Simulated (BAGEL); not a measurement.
**HF/3-21G (density fitting with cc-pvqz-jkfit) run of C6H4 (benzyne)**

What is the vertical ionisation energy of C6H4 (benzyne) at HF/3-21G (density fitting with cc-pvqz-jkfit)? 

The results are computed with BAGEL 1.2.2.

1 further run of the same task is left out (set aside as unsound or not needed). Runs told in other sessions of the task aren't counted.

### 1 The system as given

C6H4 has 10 atoms, charge 0, and is taken as a singlet. SMILES: `c1ccccc#1`. The shape is that of a PBE0-D4/def2-TZVP optimisation.

Bond lengths: C1–C2 1.375 Å, C2–C3 1.404 Å, C3–C4 1.398 Å, C4–C5 1.404 Å, C1–C6 1.241 Å, C5–C6 1.375 Å, C2–H7 1.082 Å, C3–H8 1.085 Å, C4–H9 1.085 Å, C5–H10 1.082 Å. Some angles: C1–C2–C3 109.9°, C2–C1–C6 127.4°, C2–C3–C4 122.6°, C3–C4–C5 122.6°, C4–C5–C6 109.9°, C1–C6–C5 127.4°, C1–C2–H7 127.4°, C3–C2–H7 122.6°, C2–C3–H8 118.6°, C4–C3–H8 118.8°. A long bond or contact: C1–C4 2.629 Å.

### 2 A single-point energy at HF/3-21G (density fitting with cc-pvqz-jkfit)

job.json reads:

```json
{ "bagel" : [

{
  "title" : "molecule",
  "basis" : "3-21g",
  "df_basis" : "cc-pvqz-jkfit",
  "angstrom" : true,
  "geometry" : [
    { "atom" : "C", "xyz" : [    0.235980,   -0.225930,   -1.624590 ] },
    { "atom" : "C", "xyz" : [    0.190400,   -1.300510,   -0.768110 ] },
    { "atom" : "C", "xyz" : [   -0.017950,   -0.855810,    0.546950 ] },
    { "atom" : "C", "xyz" : [   -0.151610,    0.496540,    0.873120 ] },
    { "atom" : "C", "xyz" : [   -0.088140,    1.517210,   -0.088510 ] },
    { "atom" : "C", "xyz" : [    0.117310,    0.974710,   -1.335060 ] },
    { "atom" : "H", "xyz" : [    0.293860,   -2.347740,   -1.020290 ] },
    { "atom" : "H", "xyz" : [   -0.077290,   -1.593360,    1.340940 ] },
    { "atom" : "H", "xyz" : [   -0.310940,    0.770620,    1.911100 ] },
    { "atom" : "H", "xyz" : [   -0.191620,    2.564260,    0.164440 ] }
  ]
},
{
  "title" : "hf",
  "charge" : 0
},
{
  "title" : "print",
  "file" : "orbitals.molden",
  "orbitals" : true
}

]}
```

On the command line:

```
BAGEL_NUM_THREADS=1 BAGEL job.json > job.out
```

The log of the run:

```text
* using 1 threads per process

  ===============================================================
  ===============================================================

  *** Geometry ***

  { "atom" : "C", "xyz" : [      0.445938,     -0.426946,     -3.070030 ] },
  { "atom" : "C", "xyz" : [      0.359804,     -2.457608,     -1.451518 ] },
  { "atom" : "C", "xyz" : [     -0.033921,     -1.617247,      1.033586 ] },
  { "atom" : "C", "xyz" : [     -0.286501,      0.938325,      1.649958 ] },
  { "atom" : "C", "xyz" : [     -0.166560,      2.867111,     -0.167260 ] },
  { "atom" : "C", "xyz" : [      0.221684,      1.841935,     -2.522898 ] },
  { "atom" : "H", "xyz" : [      0.555315,     -4.436586,     -1.928069 ] },
  { "atom" : "H", "xyz" : [     -0.146057,     -3.011014,      2.534009 ] },
  { "atom" : "H", "xyz" : [     -0.587591,      1.456261,      3.611456 ] },
  { "atom" : "H", "xyz" : [     -0.362109,      4.845749,      0.310747 ] },

  Number of auxiliary basis functions:      840

  Since a DF basis is specified, we compute 2- and 3-index integrals:
    o Being stored without compression. Storage requirement is 0.026 GB

  Number of basis functions:       62
  Number of electrons      :       40

    * METHOD: MOLECULE                             0.72

  *** RHF ***

  === Nuclear Repulsion ===
   188.6090414217

      * DIIS with orbital gradients will be used.

  === RHF iteration (3-21g) ===
      0       -228.01689280          0.01404712           0.09
      1       -228.09697462          0.00385185           0.09
      2       -228.10401910          0.00151178           0.09
      3       -228.10500895          0.00032836           0.09
      4       -228.10506935          0.00013164           0.09
      5       -228.10507869          0.00003094           0.09
      6       -228.10507929          0.00001507           0.09
      7       -228.10507943          0.00000457           0.09
      8       -228.10507946          0.00000139           0.09
      9       -228.10507946          0.00000077           0.09
     10       -228.10507946          0.00000043           0.09
     11       -228.10507946          0.00000010           0.09
     12       -228.10507946          0.00000003           0.09
     13       -228.10507946          0.00000001           0.09
    * SCF iteration converged.

    * Permanent dipole moment:
           (    0.084301,     0.178852,    -0.706490) a.u.

    * METHOD: HF                                   1.43

    * METHOD: PRINT                                0.01

  ===============================================================
```

It took 2.3 s on 1 thread of Arm Neoverse V1, shared host; peak memory 0.14 GiB.

### 3 The doublet cation, same level

input.json reads:

```json
{ "bagel" : [

{
  "title" : "molecule",
  "basis" : "3-21g",
  "df_basis" : "cc-pvqz-jkfit",
  "angstrom" : true,
  "geometry" : [
    { "atom" : "C", "xyz" : [       0.235980,      -0.225930,      -1.624590 ] },
    { "atom" : "C", "xyz" : [       0.190400,      -1.300510,      -0.768110 ] },
    { "atom" : "C", "xyz" : [      -0.017950,      -0.855810,       0.546950 ] },
    { "atom" : "C", "xyz" : [      -0.151610,       0.496540,       0.873120 ] },
    { "atom" : "C", "xyz" : [      -0.088140,       1.517210,      -0.088510 ] },
    { "atom" : "C", "xyz" : [       0.117310,       0.974710,      -1.335060 ] },
    { "atom" : "H", "xyz" : [       0.293860,      -2.347740,      -1.020290 ] },
    { "atom" : "H", "xyz" : [      -0.077290,      -1.593360,       1.340940 ] },
    { "atom" : "H", "xyz" : [      -0.310940,       0.770620,       1.911100 ] },
    { "atom" : "H", "xyz" : [      -0.191620,       2.564260,       0.164440 ] }
  ]
},

{ "title" : "uhf", "charge" : 1, "nopen" : 1 },

{ "title" : "print", "file" : "orbitals.molden", "orbitals" : true }

]}
```

On the command line:

```
BAGEL_NUM_THREADS=1 BAGEL input.json > input.out
```

The log of the run:

```text
* using 1 threads per process

  ===============================================================
  ===============================================================

  *** Geometry ***

  { "atom" : "C", "xyz" : [      0.445938,     -0.426946,     -3.070030 ] },
  { "atom" : "C", "xyz" : [      0.359804,     -2.457608,     -1.451518 ] },
  { "atom" : "C", "xyz" : [     -0.033921,     -1.617247,      1.033586 ] },
  { "atom" : "C", "xyz" : [     -0.286501,      0.938325,      1.649958 ] },
  { "atom" : "C", "xyz" : [     -0.166560,      2.867111,     -0.167260 ] },
  { "atom" : "C", "xyz" : [      0.221684,      1.841935,     -2.522898 ] },
  { "atom" : "H", "xyz" : [      0.555315,     -4.436586,     -1.928069 ] },
  { "atom" : "H", "xyz" : [     -0.146057,     -3.011014,      2.534009 ] },
  { "atom" : "H", "xyz" : [     -0.587591,      1.456261,      3.611456 ] },
  { "atom" : "H", "xyz" : [     -0.362109,      4.845749,      0.310747 ] },

  Number of auxiliary basis functions:      840

  Since a DF basis is specified, we compute 2- and 3-index integrals:
    o Being stored without compression. Storage requirement is 0.026 GB

  Number of basis functions:       62
  Number of electrons      :       40

    * METHOD: MOLECULE                             0.72

  *** Open-shell HF ***

  === Nuclear Repulsion ===
   188.6090414217

      * DIIS with orbital gradients will be used.

  === UHF iteration (3-21g) ===
      0       -227.67545078          0.02843864           0.18
      1       -227.77211984          0.01047643           0.17
      2       -227.78557664          0.00565904           0.18
      3       -227.78951423          0.00218207           0.17
      4       -227.79078584          0.00050011           0.18
      5       -227.79093296          0.00019314           0.17
      6       -227.79096369          0.00006649           0.17
      7       -227.79096981          0.00002741           0.17
      8       -227.79097190          0.00001259           0.17
      9       -227.79097265          0.00000448           0.17
     10       -227.79097287          0.00000271           0.17
     11       -227.79097298          0.00000118           0.17
     12       -227.79097301          0.00000050           0.17
     13       -227.79097301          0.00000022           0.17
     14       -227.79097301          0.00000017           0.18
     15       -227.79097301          0.00000016           0.18
     16       -227.79097301          0.00000015           0.18
     17       -227.79097301          0.00000015           0.17
     18       -227.79097301          0.00000015           0.18
     19       -227.79097301          0.00000015           0.18
     20       -227.79097301          0.00000013           0.17
     21       -227.79097301          0.00000009           0.17
     22       -227.79097301          0.00000004           0.18
     23       -227.79097301          0.00000002           0.18
     24       -227.79097301          0.00000002           0.18
     25       -227.79097301          0.00000001           0.18
     26       -227.79097301          0.00000001           0.18
    * SCF iteration converged.

    * S^2 (UHF) is 0.7784

    * Permanent dipole moment:
           (   -0.038240,    -0.080807,     0.319898) a.u.

    * METHOD: UHF                                  4.92

    * METHOD: PRINT                                0.01

  ===============================================================
```

It took 6 s on 1 thread of Arm Neoverse V1, shared host; peak memory 0.14 GiB.

### 4 Outcome

At HF/3-21G (density fitting with cc-pvqz-jkfit):

| quantity | value |
| --- | --- |
| singlet C6H4: total energy | -228.10508 Eh |
| singlet C6H4: dipole moment | 1.86 D |
| singlet C6H4: HOMO energy | -9.75 eV |
| singlet C6H4: LUMO energy | 2.29 eV |
| singlet C6H4: HOMO–LUMO gap | 12.04 eV |
| doublet cation: total energy | -227.79097 Eh |
| doublet cation: ⟨S²⟩ | 0.778 |
| vertical ionisation energy (to the doublet cation) | 8.547 eV |

Removing an electron at fixed nuclei costs 8.55 eV (197 kcal/mol). −ε(HOMO) before ionisation, 9.75 eV, is 1.20 eV above this ionisation energy.
